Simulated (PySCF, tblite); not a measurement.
# CH₄BN: diradical character, part 3 of 4

tblite 0.8.0 and PySCF 2.14.0. Atoms count from 0. The steps go on from the part before.

## Step 14: Diradical character: CASSCF and SC-NEVPT2/def2-TZVP (4,4), geometry of multiplicity 1

Job settings and geometry (Å):

```
{"job": {"kind": "cas", "basis": "def2-TZVP", "active": "natural", "max": 8, "thr": 0.006, "orbitals": "low"}, "charge": 0, "high_spin_multiplicity": 3}
C      0.065409     0.001175     0.118402
N      1.334909    -0.016243    -0.020747
B     -1.336450     0.019889     0.263346
H      1.973865    -0.250673     0.743275
H      1.798235     0.203819    -0.906248
H     -1.874902     1.049706     0.600717
H     -1.954399    -0.997865     0.046700
```

Level: CASSCF and SC-NEVPT2/def2-TZVP spin states, gas phase.

Log:

```text
start orbitals: natural orbitals of the high-spin HF determinant (converged)
active space: 4 electrons in 4 orbitals, 9 closed; orbitals optimised for multiplicities 1
macro   0  E = -119.3081649302  dE =  0.000e+00  |g| = 2.882e-01
macro   1  E = -119.3163007252  dE = -8.136e-03  |g| = 1.201e-01
macro   2  E = -119.3198267425  dE = -3.526e-03  |g| = 6.688e-02
macro   3  E = -119.3219804526  dE = -2.154e-03  |g| = 7.628e-02
macro   4  E = -119.3227814851  dE = -8.010e-04  |g| = 3.636e-02
macro   5  E = -119.3231590808  dE = -3.776e-04  |g| = 2.372e-02
macro   6  E = -119.3232567508  dE = -9.767e-05  |g| = 1.338e-02
macro   7  E = -119.3235385807  dE = -2.818e-04  |g| = 3.235e-02
macro   8  E = -119.3233676107  step rejected
macro   9  E = -119.3237566472  dE = -2.181e-04  |g| = 5.643e-02
macro  10  E = -119.3227810579  step rejected
macro  11  E = -119.3240555858  dE = -2.989e-04  |g| = 8.564e-02
macro  12  E = -119.3245674642  dE = -5.119e-04  |g| = 1.306e-01
macro  13  E = -119.3261083240  dE = -1.541e-03  |g| = 1.353e-01
macro  14  E = -119.3270304336  dE = -9.221e-04  |g| = 1.481e-01
macro  15  E = -119.3319016343  dE = -4.871e-03  |g| = 4.189e-02
macro  16  E = -119.3326134581  dE = -7.118e-04  |g| = 2.750e-02
macro  17  E = -119.3329432589  dE = -3.298e-04  |g| = 1.556e-02
macro  18  E = -119.3337504926  dE = -8.072e-04  |g| = 2.610e-02
macro  19  E = -119.3353899580  dE = -1.639e-03  |g| = 4.198e-02
macro  20  E = -119.3380609015  dE = -2.671e-03  |g| = 5.455e-02
macro  21  E = -119.3381644484  dE = -1.035e-04  |g| = 1.010e-01
macro  22  E = -119.3439023879  dE = -5.738e-03  |g| = 3.799e-02
macro  23  E = -119.3450302157  dE = -1.128e-03  |g| = 2.452e-02
macro  24  E = -119.3454733039  dE = -4.431e-04  |g| = 1.320e-02
macro  25  E = -119.3458962462  dE = -4.229e-04  |g| = 1.423e-02
macro  26  E = -119.3460491113  dE = -1.529e-04  |g| = 1.288e-02
macro  27  E = -119.3462311406  dE = -1.820e-04  |g| = 8.903e-03
macro  28  E = -119.3462658788  dE = -3.474e-05  |g| = 5.772e-03
macro  29  E = -119.3462764290  dE = -1.055e-05  |g| = 2.281e-03
macro  30  E = -119.3462781052  dE = -1.676e-06  |g| = 1.025e-03
macro  31  E = -119.3462784937  dE = -3.885e-07  |g| = 5.696e-04
macro  32  E = -119.3462785753  dE = -8.165e-08  |g| = 3.153e-04
macro  33  E = -119.3462786018  dE = -2.653e-08  |g| = 1.706e-04
CASSCF converged, mean energy = -119.3462786018
2S+1 = 3  root 0  E(CAS) = -119.03699569  E(NEVPT2) = -119.52057907  occupations 1.983 1.008 0.992 0.017
2S+1 = 3  root 1  E(CAS) = -118.72494410  E(NEVPT2) = -119.25609460  occupations 1.851 1.136 0.864 0.149
2S+1 = 1  root 0  E(CAS) = -119.34627860  E(NEVPT2) = -119.74831190  occupations 1.985 1.957 0.042 0.015
2S+1 = 1  root 1  E(CAS) = -118.82546887  E(NEVPT2) = -119.47222905  occupations 1.963 1.160 0.839 0.038
2S+1 = 1  root 2  E(CAS) = -118.64647309  E(NEVPT2) = -119.23067612  occupations 1.994 1.002 1.000 0.004
D(spin-spin) = -0.4498 cm-1, E/D = 0.026
D(spin-orbit) = 0.0004 cm-1, D(total) = -0.4500 cm-1, E/D = 0.025
```

It took 4 s on 1 thread of Arm Neoverse N1, shared host; peak memory 0.37 GiB.

J and the spin gap of this run are not to be taken as properties: the orbitals were optimised for multiplicity 1 alone, so the other state lies too high.

## Step 15: Diradical character: HF/def2-TZVP, geometry of multiplicity 1

Job settings and geometry (Å):

```
{"job": {"kind": "bs", "xc": "HF", "basis": "def2-TZVP", "rks": true, "grid": 1}, "charge": 0, "high_spin_multiplicity": 3}
C      0.065409     0.001175     0.118402
N      1.334909    -0.016243    -0.020747
B     -1.336450     0.019889     0.263346
H      1.973865    -0.250673     0.743275
H      1.798235     0.203819    -0.906248
H     -1.874902     1.049706     0.600717
H     -1.954399    -0.997865     0.046700
```

Level: HF/def2-TZVP high-spin, broken-symmetry and restricted single points, gas phase.

Log:

```text
high-spin state, multiplicity 3
final grid: 54896 points
cycle   1  E = -119.1692074087  dE =  5.309e-01  |g| = 2.508e-01  |ddm| = 1.534e+00
cycle   2  E = -119.2248216017  dE = -5.561e-02  |g| = 1.023e-01  |ddm| = 4.206e-01
cycle   3  E = -119.2335516437  dE = -8.730e-03  |g| = 4.886e-02  |ddm| = 1.260e-01
cycle   4  E = -119.2361870361  dE = -2.635e-03  |g| = 1.983e-02  |ddm| = 7.389e-02
cycle   5  E = -119.2369966581  dE = -8.096e-04  |g| = 8.340e-03  |ddm| = 4.422e-02
cycle   6  E = -119.2371532012  dE = -1.565e-04  |g| = 3.133e-03  |ddm| = 1.819e-02
cycle   7  E = -119.2371737766  dE = -2.058e-05  |g| = 1.346e-03  |ddm| = 6.158e-03
cycle   8  E = -119.2371779629  dE = -4.186e-06  |g| = 5.416e-04  |ddm| = 3.474e-03
cycle   9  E = -119.2371786341  dE = -6.712e-07  |g| = 1.999e-04  |ddm| = 1.628e-03
cycle  10  E = -119.2371787114  dE = -7.729e-08  |g| = 6.181e-05  |ddm| = 5.033e-04
cycle  11  E = -119.2371787188  dE = -7.381e-09  |g| = 1.806e-05  |ddm| = 1.320e-04
converged SCF energy = -119.2371787188

broken-symmetry state, M_S = 0, start: spins of the second site flipped
final grid: 25368 points
cycle   1  E = -119.2192046781  dE = -8.935e-03  |g| = 3.768e-02  |ddm| = 9.180e-02
cycle   2  E = -119.2204919463  dE = -1.287e-03  |g| = 1.685e-02  |ddm| = 3.636e-02
cycle   3  E = -119.2210113504  dE = -5.194e-04  |g| = 8.870e-03  |ddm| = 3.074e-02
cycle   4  E = -119.2212257427  dE = -2.144e-04  |g| = 7.361e-03  |ddm| = 1.679e-02
cycle   5  E = -119.2215490572  dE = -3.233e-04  |g| = 8.336e-03  |ddm| = 2.136e-02
cycle   6  E = -119.2211186703  dE =  4.304e-04  |g| = 5.267e-03  |ddm| = 3.245e-02
cycle   7  E = -119.2209414025  dE =  1.773e-04  |g| = 1.594e-03  |ddm| = 3.411e-02
cycle   8  E = -119.2209392629  dE =  2.140e-06  |g| = 3.693e-04  |ddm| = 7.082e-03
cycle   9  E = -119.2209395133  dE = -2.504e-07  |g| = 1.082e-04  |ddm| = 1.114e-03
cycle  10  E = -119.2209395298  dE = -1.659e-08  |g| = 3.516e-05  |ddm| = 3.116e-04
cycle  11  E = -119.2209395317  dE = -1.859e-09  |g| = 1.452e-05  |ddm| = 6.679e-05
converged SCF energy = -119.2209395317

<S^2> high spin = 2.0208, broken symmetry = 1.0207
E(HS) - E(BS) = -3564.09 cm-1
J_noodleman = 3564.09 cm-1
J_unprojected = 1782.04 cm-1
J_yamaguchi = 3563.57 cm-1

restricted closed-shell singlet
final grid: 25368 points
cycle   1  E = -119.3055511932  dE = -6.540e-03  |g| = 5.670e-02  |ddm| = 1.509e-01
cycle   2  E = -119.3065643678  dE = -1.013e-03  |g| = 3.710e-02  |ddm| = 5.892e-02
cycle   3  E = -119.3068760615  dE = -3.117e-04  |g| = 8.778e-03  |ddm| = 1.904e-02
cycle   4  E = -119.3069609278  dE = -8.487e-05  |g| = 2.031e-03  |ddm| = 1.968e-02
cycle   5  E = -119.3069646218  dE = -3.694e-06  |g| = 6.724e-04  |ddm| = 3.397e-03
cycle   6  E = -119.3069649093  dE = -2.875e-07  |g| = 1.526e-04  |ddm| = 1.175e-03
cycle   7  E = -119.3069649211  dE = -1.187e-08  |g| = 4.934e-05  |ddm| = 2.608e-04
cycle   8  E = -119.3069649227  dE = -1.571e-09  |g| = 9.373e-06  |ddm| = 1.202e-04
converged SCF energy = -119.3069649227
```

Wall time 2.3 s (1 thread of Arm Neoverse N1, shared host); peak memory 0.37 GiB.

J and the spin gap of this run are not to be taken as properties: a closed-shell solution lies below the broken-symmetry one.

Key values:

| quantity | value |
| --- | --- |
| closed shell less high spin | -43.8 kcal/mol |

## Step 16: Diradical character: CAM-B3LYP/def2-TZVP, geometry of multiplicity 1

The job, as its differences from that of step 15:

```diff
@@ -1,2 +1,2 @@
-{"job": {"kind": "bs", "xc": "HF", "basis": "def2-TZVP", "rks": true, "grid": 1}, "charge": 0, "high_spin_multiplicity": 3}
+{"job": {"kind": "bs", "xc": "CAM-B3LYP", "basis": "def2-TZVP", "rks": true, "grid": 1}, "charge": 0, "high_spin_multiplicity": 3}
 C      0.065409     0.001175     0.118402
```

Level: CAM-B3LYP/def2-TZVP high-spin, broken-symmetry and restricted single points, gas phase.

Log:

```text
high-spin state, multiplicity 3
final grid: 25368 points
cycle   1  E = -119.9263028996  dE = -1.784e-02  |g| = 4.005e-02  |ddm| = 2.627e-01
cycle   2  E = -119.9272013402  dE = -8.984e-04  |g| = 2.785e-02  |ddm| = 7.132e-02
cycle   3  E = -119.9275748903  dE = -3.736e-04  |g| = 7.283e-03  |ddm| = 2.242e-02
cycle   4  E = -119.9276305490  dE = -5.566e-05  |g| = 4.109e-03  |ddm| = 1.062e-02
cycle   5  E = -119.9276429174  dE = -1.237e-05  |g| = 9.625e-04  |ddm| = 4.810e-03
cycle   6  E = -119.9276439837  dE = -1.066e-06  |g| = 4.402e-04  |ddm| = 1.396e-03
cycle   7  E = -119.9276441805  dE = -1.968e-07  |g| = 9.132e-05  |ddm| = 6.564e-04
cycle   8  E = -119.9276441944  dE = -1.388e-08  |g| = 2.041e-05  |ddm| = 2.317e-04
cycle   9  E = -119.9276441951  dE = -7.809e-10  |g| = 5.654e-06  |ddm| = 5.987e-05
converged SCF energy = -119.9276441951

broken-symmetry state, M_S = 0, start: spins of the second site flipped
final grid: 25368 points
cycle   1  E = -119.9185787579  dE = -3.563e-03  |g| = 1.782e-02  |ddm| = 6.956e-02
cycle   2  E = -119.9202145364  dE = -1.636e-03  |g| = 1.628e-02  |ddm| = 6.721e-02
cycle   3  E = -119.9235083480  dE = -3.294e-03  |g| = 2.538e-02  |ddm| = 8.127e-02
cycle   4  E = -119.9204458130  dE =  3.063e-03  |g| = 1.755e-02  |ddm| = 7.424e-02
cycle   5  E = -119.9185680746  dE =  1.878e-03  |g| = 4.748e-03  |ddm| = 1.117e-01
cycle   6  E = -119.9185740425  dE = -5.968e-06  |g| = 2.103e-03  |ddm| = 7.094e-03
cycle   7  E = -119.9185771005  dE = -3.058e-06  |g| = 1.084e-03  |ddm| = 4.622e-03
cycle   8  E = -119.9185779991  dE = -8.986e-07  |g| = 3.420e-04  |ddm| = 1.291e-03
cycle   9  E = -119.9185779849  dE =  1.415e-08  |g| = 2.349e-04  |ddm| = 7.217e-04
cycle  10  E = -119.9185779997  dE = -1.480e-08  |g| = 4.195e-05  |ddm| = 4.589e-04
cycle  11  E = -119.9185779998  dE = -3.433e-11  |g| = 1.450e-05  |ddm| = 1.191e-04
converged SCF energy = -119.9185779998

<S^2> high spin = 2.0062, broken symmetry = 1.0065
E(HS) - E(BS) = -1989.80 cm-1
J_noodleman = 1989.80 cm-1
J_unprojected = 994.90 cm-1
J_yamaguchi = 1990.34 cm-1

restricted closed-shell singlet
final grid: 25368 points
cycle   1  E = -120.0198152195  dE = -1.493e-03  |g| = 1.668e-01  |ddm| = 2.033e-01
cycle   2  E = -120.0164743191  dE =  3.341e-03  |g| = 2.141e-01  |ddm| = 1.802e-01
cycle   3  E = -120.0260787621  dE = -9.604e-03  |g| = 7.356e-03  |ddm| = 9.710e-02
cycle   4  E = -120.0260949548  dE = -1.619e-05  |g| = 2.041e-03  |ddm| = 6.337e-03
cycle   5  E = -120.0260976126  dE = -2.658e-06  |g| = 1.346e-03  |ddm| = 3.622e-03
cycle   6  E = -120.0260981785  dE = -5.659e-07  |g| = 1.870e-04  |ddm| = 1.036e-03
cycle   7  E = -120.0260981995  dE = -2.102e-08  |g| = 3.603e-05  |ddm| = 3.012e-04
cycle   8  E = -120.0260982003  dE = -7.596e-10  |g| = 8.385e-06  |ddm| = 7.114e-05
converged SCF energy = -120.0260982003
```

Wall time 11 s (1 thread of Arm Neoverse N1, shared host); peak memory 0.41 GiB.

J and the spin gap of this run are not to be taken as properties: a closed-shell solution lies below the broken-symmetry one.

Key values:

| quantity | value |
| --- | --- |
| closed shell less high spin | -61.8 kcal/mol |

## Step 17: Diradical character: BP86/def2-TZVP, geometry of multiplicity 1

The job, as its differences from that of step 16:

```diff
@@ -1,2 +1,2 @@
-{"job": {"kind": "bs", "xc": "CAM-B3LYP", "basis": "def2-TZVP", "rks": true, "grid": 1}, "charge": 0, "high_spin_multiplicity": 3}
+{"job": {"kind": "bs", "xc": "BP86", "basis": "def2-TZVP", "rks": true, "grid": 1}, "charge": 0, "high_spin_multiplicity": 3}
 C      0.065409     0.001175     0.118402
```

Level: BP86/def2-TZVP high-spin, broken-symmetry and restricted single points, gas phase.

Log:

```text
high-spin state, multiplicity 3
final grid: 25368 points
cycle   1  E = -119.9857162131  dE = -2.475e-02  |g| = 5.792e-02  |ddm| = 3.272e-01
cycle   2  E = -119.9850160572  dE =  7.002e-04  |g| = 6.603e-02  |ddm| = 1.357e-01
cycle   3  E = -119.9877399107  dE = -2.724e-03  |g| = 1.481e-02  |ddm| = 7.256e-02
cycle   4  E = -119.9878164819  dE = -7.657e-05  |g| = 5.444e-03  |ddm| = 1.090e-02
cycle   5  E = -119.9878303807  dE = -1.390e-05  |g| = 1.153e-03  |ddm| = 5.331e-03
cycle   6  E = -119.9878306389  dE = -2.583e-07  |g| = 8.023e-04  |ddm| = 1.629e-03
cycle   7  E = -119.9878310175  dE = -3.786e-07  |g| = 5.589e-05  |ddm| = 7.438e-04
cycle   8  E = -119.9878310194  dE = -1.870e-09  |g| = 1.517e-05  |ddm| = 7.304e-05
converged SCF energy = -119.9878310194

broken-symmetry state, M_S = 0, start: spins of the second site flipped
final grid: 25368 points
cycle   1  E = -120.0773888706  dE = -1.008e-01  |g| = 1.673e-01  |ddm| = 9.916e-01
cycle   2  E = -120.0341157954  dE =  4.327e-02  |g| = 3.342e-01  |ddm| = 3.203e-01
cycle   3  E = -120.0921631985  dE = -5.805e-02  |g| = 3.328e-02  |ddm| = 2.257e-01
cycle   4  E = -120.0923319204  dE = -1.687e-04  |g| = 3.010e-02  |ddm| = 4.138e-02
cycle   5  E = -120.0928441844  dE = -5.123e-04  |g| = 9.501e-03  |ddm| = 2.267e-02
cycle   6  E = -120.0928862787  dE = -4.209e-05  |g| = 2.624e-03  |ddm| = 7.587e-03
cycle   7  E = -120.0928902871  dE = -4.008e-06  |g| = 6.482e-04  |ddm| = 2.836e-03
cycle   8  E = -120.0928907382  dE = -4.511e-07  |g| = 2.001e-04  |ddm| = 9.879e-04
cycle   9  E = -120.0928907642  dE = -2.597e-08  |g| = 4.407e-05  |ddm| = 3.017e-04
cycle  10  E = -120.0928907667  dE = -2.452e-09  |g| = 1.083e-05  |ddm| = 8.019e-05
converged SCF energy = -120.0928907667

<S^2> high spin = 2.0044, broken symmetry = 0.0000
E(HS) - E(BS) = 23057.95 cm-1
J_noodleman = -23057.95 cm-1
J_unprojected = -11528.97 cm-1
J_yamaguchi = -11503.43 cm-1

restricted closed-shell singlet
final grid: 25368 points
cycle   1  E = -120.0686490281  dE =  1.504e-02  |g| = 3.097e-01  |ddm| = 3.401e-01
cycle   2  E = -119.9383363032  dE =  1.303e-01  |g| = 7.622e-01  |ddm| = 6.314e-01
cycle   3  E = -120.0927199029  dE = -1.544e-01  |g| = 2.166e-02  |ddm| = 4.592e-01
cycle   4  E = -120.0927886164  dE = -6.871e-05  |g| = 1.771e-02  |ddm| = 2.952e-02
cycle   5  E = -120.0928779558  dE = -8.934e-05  |g| = 7.215e-03  |ddm| = 1.476e-02
cycle   6  E = -120.0928898238  dE = -1.187e-05  |g| = 1.502e-03  |ddm| = 4.681e-03
cycle   7  E = -120.0928907693  dE = -9.455e-07  |g| = 1.934e-04  |ddm| = 1.762e-03
cycle   8  E = -120.0928907668  dE =  2.423e-09  |g| = 1.741e-05  |ddm| = 2.358e-04
converged SCF energy = -120.0928907668
```

It took 12 s on 1 thread of Arm Neoverse N1, shared host; peak memory 0.41 GiB.

The broken-symmetry state collapsed to a closed shell, so its J has no meaning.

Key values:

| quantity | value |
| --- | --- |
| closed shell less high spin | -65.9 kcal/mol |

## Step 18: Diradical character: CASSCF and SC-NEVPT2/def2-TZVP (4,4), geometry of multiplicity 1

The job, as its differences from that of step 17:

```diff
@@ -1,2 +1,2 @@
-{"job": {"kind": "bs", "xc": "BP86", "basis": "def2-TZVP", "rks": true, "grid": 1}, "charge": 0, "high_spin_multiplicity": 3}
+{"job": {"kind": "cas", "basis": "def2-TZVP", "active": "natural", "max": 8, "thr": 0.006, "orbitals": "average"}, "charge": 0, "high_spin_multiplicity": 3}
 C      0.065409     0.001175     0.118402
```

Method: CASSCF and SC-NEVPT2/def2-TZVP spin states, gas phase.

Log:

```text
start orbitals: natural orbitals of the high-spin HF determinant (converged)
active space: 4 electrons in 4 orbitals, 9 closed; orbitals optimised for multiplicities 3 1
macro   0  E = -119.2741690281  dE =  0.000e+00  |g| = 1.438e-01
macro   1  E = -119.2764174530  dE = -2.248e-03  |g| = 5.886e-02
macro   2  E = -119.2772201299  dE = -8.027e-04  |g| = 2.788e-02
macro   3  E = -119.2777554485  dE = -5.353e-04  |g| = 2.801e-02
macro   4  E = -119.2781336397  dE = -3.782e-04  |g| = 2.241e-02
macro   5  E = -119.2782703834  dE = -1.367e-04  |g| = 1.106e-02
macro   6  E = -119.2783388461  dE = -6.846e-05  |g| = 4.968e-03
macro   7  E = -119.2783488142  dE = -9.968e-06  |g| = 3.032e-03
macro   8  E = -119.2783576099  dE = -8.796e-06  |g| = 1.899e-03
macro   9  E = -119.2783612731  dE = -3.663e-06  |g| = 1.927e-03
macro  10  E = -119.2783679902  dE = -6.717e-06  |g| = 2.064e-03
macro  11  E = -119.2783765282  dE = -8.538e-06  |g| = 2.721e-03
macro  12  E = -119.2784126844  dE = -3.616e-05  |g| = 6.663e-03
macro  13  E = -119.2763930998  step rejected
macro  14  E = -119.2784132036  dE = -5.192e-07  |g| = 1.679e-02
macro  15  E = -119.2784476193  dE = -3.442e-05  |g| = 1.127e-02
macro  16  E = -119.2785618694  dE = -1.143e-04  |g| = 5.180e-03
macro  17  E = -119.2789134380  dE = -3.516e-04  |g| = 2.183e-02
macro  18  E = -119.2790895296  dE = -1.761e-04  |g| = 1.961e-02
macro  19  E = -119.2779646249  step rejected
macro  20  E = -119.2795699557  dE = -4.804e-04  |g| = 1.184e-02
macro  21  E = -119.2798035647  dE = -2.336e-04  |g| = 2.012e-02
macro  22  E = -119.2799116430  dE = -1.081e-04  |g| = 1.180e-02
macro  23  E = -119.2799819990  dE = -7.036e-05  |g| = 6.858e-03
macro  24  E = -119.2800046473  dE = -2.265e-05  |g| = 4.061e-03
macro  25  E = -119.2800118142  dE = -7.167e-06  |g| = 1.555e-03
macro  26  E = -119.2800138393  dE = -2.025e-06  |g| = 5.854e-04
macro  27  E = -119.2800143354  dE = -4.960e-07  |g| = 4.814e-04
macro  28  E = -119.2800145236  dE = -1.882e-07  |g| = 3.084e-04
macro  29  E = -119.2800145796  dE = -5.599e-08  |g| = 1.531e-04
CASSCF converged, mean energy = -119.2800145796
2S+1 = 3  root 0  E(CAS) = -119.23535845  E(NEVPT2) = -119.65252479  occupations 1.992 1.000 0.998 0.010
2S+1 = 3  root 1  E(CAS) = -118.87473132  E(NEVPT2) = -119.38484647  occupations 1.952 1.014 1.000 0.034
2S+1 = 1  root 0  E(CAS) = -119.32467071  E(NEVPT2) = -119.75096252  occupations 1.994 1.975 0.022 0.010
2S+1 = 1  root 1  E(CAS) = -119.19764396  E(NEVPT2) = -119.62342909  occupations 1.995 1.000 0.998 0.007
2S+1 = 1  root 2  E(CAS) = -119.02904264  E(NEVPT2) = -119.45301122  occupations 1.995 1.985 0.017 0.003
D(spin-spin) = 0.4930 cm-1, E/D = 0.038
D(spin-orbit) = -0.0055 cm-1, D(total) = 0.4875 cm-1, E/D = 0.038
```

Run time: 5.3 s. Hardware: 1 thread of Arm Neoverse N1, shared host; peak memory 0.41 GiB.

In short:

| quantity | value |
| --- | --- |
| low less high spin (NEVPT2) | -61.8 kcal/mol |
| diradical index y0 | 0.02 |
| zero-field D | 0.487 cm⁻¹ |

## Step 19: Diradical character: CASSCF and SC-NEVPT2/def2-TZVP (2,2), geometry of multiplicity 1

Job settings and geometry (Å):

```
{"job": {"kind": "cas", "basis": "def2-TZVP", "active": "natural", "max": 4, "thr": 0.05, "orbitals": "low"}, "charge": 0, "high_spin_multiplicity": 3}
C      0.065409     0.001175     0.118402
N      1.334909    -0.016243    -0.020747
B     -1.336450     0.019889     0.263346
H      1.973865    -0.250673     0.743275
H      1.798235     0.203819    -0.906248
H     -1.874902     1.049706     0.600717
H     -1.954399    -0.997865     0.046700
```

Method: CASSCF and SC-NEVPT2/def2-TZVP spin states, gas phase.

Log:

```text
start orbitals: natural orbitals of the high-spin HF determinant (converged)
active space: 2 electrons in 2 orbitals, 10 closed; orbitals optimised for multiplicities 1
macro   0  E = -119.3002455635  dE =  0.000e+00  |g| = 2.934e-01
macro   1  E = -119.3067701267  dE = -6.525e-03  |g| = 1.169e-01
macro   2  E = -119.3081523205  dE = -1.382e-03  |g| = 3.844e-02
macro   3  E = -119.3083081325  dE = -1.558e-04  |g| = 1.285e-02
macro   4  E = -119.3083347929  dE = -2.666e-05  |g| = 3.649e-03
macro   5  E = -119.3083422655  dE = -7.473e-06  |g| = 3.280e-03
macro   6  E = -119.3083546413  dE = -1.238e-05  |g| = 5.309e-03
macro   7  E = -119.3083766644  dE = -2.202e-05  |g| = 8.065e-03
macro   8  E = -119.3085274027  dE = -1.507e-04  |g| = 4.654e-02
macro   9  E = -119.3086450510  dE = -1.176e-04  |g| = 2.383e-02
macro  10  E = -119.3090000596  dE = -3.550e-04  |g| = 2.237e-02
macro  11  E = -119.3094316428  dE = -4.316e-04  |g| = 2.292e-02
...
macro  29  E = -119.3233519004  dE = -4.284e-04  |g| = 1.411e-02
macro  30  E = -119.3237438867  dE = -3.920e-04  |g| = 1.630e-02
macro  31  E = -119.3238974664  dE = -1.536e-04  |g| = 1.197e-02
macro  32  E = -119.3239666992  dE = -6.923e-05  |g| = 5.714e-03
macro  33  E = -119.3239835107  dE = -1.681e-05  |g| = 3.972e-03
macro  34  E = -119.3239941062  dE = -1.060e-05  |g| = 2.825e-03
macro  35  E = -119.3239962927  dE = -2.186e-06  |g| = 1.784e-03
macro  36  E = -119.3239970815  dE = -7.888e-07  |g| = 8.509e-04
macro  37  E = -119.3239972605  dE = -1.790e-07  |g| = 4.239e-04
macro  38  E = -119.3239973021  dE = -4.162e-08  |g| = 1.897e-04
CASSCF converged, mean energy = -119.3239973021
2S+1 = 3  root 0  E(CAS) = -118.99468704  E(NEVPT2) = -119.50707502  occupations 1.000 1.000
2S+1 = 1  root 0  E(CAS) = -119.32399730  E(NEVPT2) = -119.75718318  occupations 1.963 0.037
2S+1 = 1  root 1  E(CAS) = -118.74056985  E(NEVPT2) = -119.49693095  occupations 1.157 0.843
2S+1 = 1  root 2  E(CAS) = -118.36622805  E(NEVPT2) = -119.51331981  occupations 1.966 0.034
D(spin-spin) = -0.4941 cm-1, E/D = 0.068
D(spin-orbit) = -0.0019 cm-1, D(total) = -0.4932 cm-1, E/D = 0.066
```

Run time: 5.1 s. Hardware: 1 thread of Arm Neoverse N1, shared host; peak memory 0.41 GiB.

J and the spin gap of this run are not to be taken as properties: the orbitals were optimised for multiplicity 1 alone, so the other state lies too high.

(Part 3 of 4 ends here.)
